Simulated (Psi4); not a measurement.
# BN2H5 (SMILES NBN) at TPSS/6-311+G(d,p)

Aim: the vertical electron affinity of BN2H5 at TPSS/6-311+G**, from 2 runs. 

The calculation is run with Psi4 1.11.

## Step 1: Starting point

BN2H5 has 8 atoms, charge 0, and is taken as a singlet. As SMILES, `NBN`. The shape is that of a PBE0-D4/def2-TZVP optimisation.

Bond lengths: N1–B2 1.409 Å, B2–N3 1.409 Å, N1–H4 1.005 Å, N1–H5 1.002 Å, B2–H6 1.200 Å, N3–H7 1.003 Å, N3–H8 1.005 Å. Angles: N1–B2–N3 122.9°, N1–B2–H6 118.5°, N3–B2–H6 118.5°, B2–N1–H4 124.5°, B2–N1–H5 121.9°, B2–N3–H7 121.9°, B2–N3–H8 124.5°, H4–N1–H5 113.6°, H7–N3–H8 113.6°.

## Step 2: A single-point energy at TPSS/6-311+G(d,p)

The input, calc.dat:

```
memory 1.6 GB

molecule m {
  0 1
  N
  B 1 r2
  N 2 r3 1 a3
  H 1 r4 2 a4 3 d4
  H 1 r5 4 a5 2 d5
  H 2 r6 3 a6 1 d6
  H 3 r7 2 a7 6 d7
  H 3 r8 7 a8 2 d8

  r2 = 1.409065
  r3 = 1.409045
  a3 = 122.9219
  r4 = 1.004959
  a4 = 124.46727
  d4 = 0.0012
  r5 = 1.002429
  a5 = 113.64084
  d5 = -179.99443
  r6 = 1.199838
  a6 = 118.5412
  d6 = 179.99827
  r7 = 1.002506
  a7 = 121.88451
  d7 = 0.0042
  r8 = 1.004826
  a8 = 113.64488
  d8 = -179.99058
  symmetry c1
  no_reorient
  no_com
}

set {
  basis                6-311+G**
  puream               true
  e_convergence        1e-09
  d_convergence        1e-08
  scf_type             pk
  dft_radial_points    99
  dft_spherical_points 590
}

E, wfn = energy('tpss', return_wfn=True)
oeprop(wfn, 'WIBERG_LOWDIN_INDICES', 'MULLIKEN_CHARGES', 'DIPOLE')
```

Command:

```bash
$ psi4 -i calc.dat -o calc.out -n 1
```

calc.out:

```text
[...]
  Running in c1 symmetry.
[...]
  Nuclear repulsion =   68.852588053507361
[...]
  Multiplicity = 1
[...]
  Nalpha       = 12
  Nbeta        = 12
[...]
    Number of basis functions: 96
[...]
   @RKS iter   1:  -136.85396016734182   -5.98129e-02   1.30408e-02 DIIS/ADIIS
[...]
   @RKS iter  11:  -137.51040140037028   -1.56035e-11   4.58930e-09 DIIS
[...]
    Orbital Energies [Eh]
    ---------------------
    Doubly Occupied:
       1A    -14.074033     2A    -14.074028     3A     -6.565961
       4A     -0.806205     5A     -0.778691     6A     -0.476159
       7A     -0.467325     8A     -0.443267     9A     -0.382141
      10A     -0.298343    11A     -0.272452    12A     -0.204916
[...]
  @RKS Final Energy:  -137.51040140037028
   => Energetics <=
    Nuclear Repulsion Energy =             68.8525880535073611
    One-Electron Energy =                -321.4142775239462253
    Two-Electron Energy =                 134.9202947008162141
    DFT Exchange-Correlation Energy =     -19.8690066307476236
    Empirical Dispersion Energy =           0.0000000000000000
    VV10 Nonlocal Energy =                  0.0000000000000000
    Total Energy =                       -137.5104014003702844
[...]
 Multipole Moments:
 ------------------------------------------------------------------------------------
     Multipole            Electronic (a.u.)      Nuclear  (a.u.)        Total (a.u.)
 ------------------------------------------------------------------------------------
 L = 1.  Multiply by 2.5417464519 to convert [e a0] to [Debye]
 Dipole X            :          0.0000995           -0.0002338           -0.0001343
 Dipole Y            :         -0.0081808           -0.4684780           -0.4766588
 Dipole Z            :         -0.0043683           -0.2547841           -0.2591524
 Magnitude           :                                                    0.5425529
[...]
  Mulliken Charges: (a.u.)
   Center  Symbol    Alpha    Beta     Spin     Total
       1     N     3.82982  3.82982  0.00000 -0.65964
       2     B     2.31152  2.31152  0.00000  0.37696
       3     N     3.82981  3.82981  0.00000 -0.65962
       4     H     0.38072  0.38072  0.00000  0.23856
       5     H     0.36711  0.36711  0.00000  0.26578
       6     H     0.53319  0.53319  0.00000 -0.06638
       7     H     0.36712  0.36712  0.00000  0.26576
       8     H     0.38071  0.38071  0.00000  0.23858
   Total alpha = 12.00000, Total beta = 12.00000, Total charge =  0.00000
[...]
```

Run time: 35 s. Hardware: 1 thread of Intel Xeon 6975P-C (Granite Rapids), shared host; peak memory 0.86 GiB.

## Step 3: The doublet anion: energy and gradient at UTPSS/6-311+G(d,p)

The input, calc.in:

```
memory 1600 mb

molecule {
  -1 2
  N     -1.83492407     0.97604354    -1.09811985
  B      0.36698481     0.73056812     0.37889009
  N      1.60286570    -1.59719652     0.75853607
  H     -2.69626123    -0.46203804    -1.99063750
  H     -2.69078103     2.64731733    -1.34869754
  H      1.22775506     2.58627917     1.35682336
  H      3.16850379    -1.73817009     1.81583783
  H      1.02990074    -3.25089585     0.02192082
  units au
  symmetry c1
  no_reorient
  no_com
}

set basis 6-311+G**
set reference uks
set puream true
set e_convergence 1e-09
set d_convergence 1e-08
set scf_type pk
set dft_radial_points 99
set dft_spherical_points 590
set maxiter 100

gradient("tpss")
```

Command:

```bash
$ psi4 calc.in calc.out -n 1
```

calc.out:

```text
[...]
  Running in c1 symmetry.
[...]
  Nuclear repulsion =   68.852594849825280
[...]
  Multiplicity = 2
[...]
  Nalpha       = 13
  Nbeta        = 12
[...]
    Number of basis functions: 96
[...]
   @UKS iter   1:  -136.37026288945083    4.23885e-01   1.50712e-02 DIIS/ADIIS
[...]
   @UKS iter  15:  -137.47290024748850   -9.66338e-13   2.40236e-09 DIIS
[...]
   @S^2 Observed:                7.500887596E-01
[...]
    Orbital Energies [Eh]
    ---------------------
    Alpha Occupied:
       1A    -13.923116     2A    -13.923111     3A     -6.421577
       4A     -0.656108     5A     -0.628889     6A     -0.328624
       7A     -0.318070     8A     -0.292116     9A     -0.234688
      10A     -0.159415    11A     -0.123899    12A     -0.055603
      13A      0.088310
    Alpha Virtual:
      14A      0.104786    15A      0.120047    16A      0.121042
      17A      0.188983    18A      0.198571    19A      0.199113
      20A      0.237368    21A      0.241183    22A      0.253134
      23A      0.259147    24A      0.280424    25A      0.282653
[...]
  @UKS Final Energy:  -137.47290024748850
   => Energetics <=
    Nuclear Repulsion Energy =             68.8525948498252802
    One-Electron Energy =                -324.9350483750381500
    Two-Electron Energy =                 138.5682169232021579
    DFT Exchange-Correlation Energy =     -19.9586636454777810
    Empirical Dispersion Energy =           0.0000000000000000
    VV10 Nonlocal Energy =                  0.0000000000000000
    Total Energy =                       -137.4729002474884965
[...]
 Multipole Moments:
 ------------------------------------------------------------------------------------
     Multipole            Electronic (a.u.)      Nuclear  (a.u.)        Total (a.u.)
 ------------------------------------------------------------------------------------
 L = 1.  Multiply by 2.5417464519 to convert [e a0] to [Debye]
 Dipole X            :          0.3617002            0.2496328            0.6113330
 Dipole Y            :          2.2915651           -0.9127377            1.3788274
 Dipole Z            :          1.3597370           -0.6273890            0.7323479
 Magnitude           :                                                    1.6766712
[...]
  -Total Gradient:
     Atom            X                  Y                   Z
    ------   -----------------  -----------------  -----------------
       1       -0.001506640563    -0.002462079528    -0.001548032511
       2        0.000159951867     0.000307235372     0.000168725522
       3       -0.001064998551    -0.002965067608    -0.001344937244
       4        0.002511925685     0.006599290843     0.003096114575
       5        0.004836176803    -0.008065168015     0.001699634393
       6       -0.000455116853    -0.000973298337    -0.000513606469
       7       -0.007840741614     0.001468588820    -0.005137926975
       8        0.003359989838     0.006091694588     0.003580663082
[...]
```

It took 76 s on 1 thread of Intel Xeon 6975P-C (Granite Rapids), shared host; peak memory 0.86 GiB.

## Step 4: What came out

Level: TPSS/6-311+G**.

```
                                         quantity          value
                      singlet BN2H5: total energy  -137.51040 Eh
                     singlet BN2H5: dipole moment         1.38 D
                       singlet BN2H5: HOMO energy       -5.58 eV
                       singlet BN2H5: LUMO energy       -0.28 eV
                     singlet BN2H5: HOMO–LUMO gap        5.30 eV
                      doublet anion: total energy  -137.47290 Eh
doublet anion: HOMO energy (highest over α and β)        2.40 eV
 doublet anion: LUMO energy (lowest over α and β)        2.60 eV
                              doublet anion: ⟨S²⟩          0.750
          doublet anion: largest force on an atom     0.491 eV/Å
vertical electron affinity (to the doublet anion)      -1.020 eV
```

The anion lies 1.02 eV (98 kJ/mol) above the neutral: the electron isn't bound at this level, and such a value depends on the basis. Mulliken charges (singlet BN2H5) run from -0.66 on N1 to +0.38 on B2; in a basis this large or diffuse they mean little. The HOMO (doublet anion) lies at positive energy, 2.40 eV, as semi-local functionals often give for anions; only total energies tell whether the electron is bound.
